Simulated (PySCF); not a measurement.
Isomers of C4H8O. Method used: PBE0-D3(BJ)/def2-SVP geometry optimisation, gas phase (PySCF 2.14.0). Energies are electronic, without zero-point or thermal terms, for one conformer each. No frequencies were run at this level. Point groups hold within 0.08 Å.

Problem. Rank from lowest to highest electronic energy at this level (kcal/mol).
A. `[CH2:1]=[CH:2][O:3][CH2:4][CH3:5]` with C1–C2–O3–C4 0°, C2–O3–C4–C5 180°
B. `[OH:1][CH2:2][CH:3]1[CH2:4][CH2:5]1` with H–O1–C2–C3 -52°, O1–C2–C3–C4 83°
C. trans-2,3-epoxybutane (`C[C@@H]1O[C@H]1C`)
D. `[CH2:1]=[CH:2][CH2:3][CH2:4][OH:5]` with C1–C2–C3–C4 -102°, C2–C3–C4–O5 62°, C3–C4–O5–H -49°
E. `C[C@@H]1O[C@@H]1C`
F. `[CH3:1]/[CH:2]=[CH:3]/[O:4][CH3:5]` with C2–C3–O4–C5 0°

Solution. C (0.0), D (0.9), E (1.1), A (1.3), B (1.7), F (2.7).

As drawn, the lowest has a three-membered ring, which the highest lacks; the highest has a C=C bond outside aromatic rings, which the lowest lacks. Neighbours under 2.5 kcal/mol apart (C[C@@H]1O[C@H]1C and C=CCCO; C=CCCO and C[C@@H]1O[C@@H]1C; C[C@@H]1O[C@@H]1C and C=COCC; C=COCC and OCC1CC1; others) can change places with a better method, another conformer or zero-point energy. C[C@@H]1O[C@H]1C and C[C@@H]1O[C@@H]1C are stereoisomers, 1.1 kcal/mol apart in the conformers taken.

```json
{"SMILES": "C[C@@H]1O[C@H]1C", "E (Eh)": "-231.99622", "E rel (kcal/mol)": "0.0", "dipole (D)": "1.90", "point group": "C2", "A, B, C (MHz)": "12499, 3425, 3090"}
{"SMILES": "C=CCCO", "E (Eh)": "-231.99482", "E rel (kcal/mol)": "0.9", "dipole (D)": "1.64", "point group": "C1", "A, B, C (MHz)": "9011, 3477, 2817"}
{"SMILES": "C[C@@H]1O[C@@H]1C", "E (Eh)": "-231.99446", "E rel (kcal/mol)": "1.1", "dipole (D)": "1.91", "point group": "Cs", "A, B, C (MHz)": "8240, 4439, 3475"}
{"SMILES": "C=COCC", "E (Eh)": "-231.99417", "E rel (kcal/mol)": "1.3", "dipole (D)": "0.97", "point group": "Cs", "A, B, C (MHz)": "16643, 2818, 2485"}
{"SMILES": "OCC1CC1", "E (Eh)": "-231.99346", "E rel (kcal/mol)": "1.7", "dipole (D)": "1.66", "point group": "C1", "A, B, C (MHz)": "12599, 3251, 2908"}
{"SMILES": "C/C=C/OC", "E (Eh)": "-231.99199", "E rel (kcal/mol)": "2.7", "dipole (D)": "1.02", "point group": "Cs", "A, B, C (MHz)": "16232, 2648, 2344"}
```

Problem. As an exercise, what shares would exp(−E/RT) give at 500 K from these electronic energies alone (no entropy, no degeneracies)?

Solution. RT = 0.994 kcal/mol: C[C@@H]1O[C@H]1C 44.2 %, C=CCCO 18.3 %, C[C@@H]1O[C@@H]1C 14.6 %, C=COCC 12.1 %, OCC1CC1 7.7 %, C/C=C/OC 3.1 %.

Run times: 6 timed runs behind this (PBE0-D3(BJ)/def2-SVP geometry optimisation; inputs of 13 atoms) took 26 to 48 s of wall time each (median 32 s), on one thread of Arm Neoverse N1 (where recorded). Some hosts were shared with other jobs, which can slow a run.
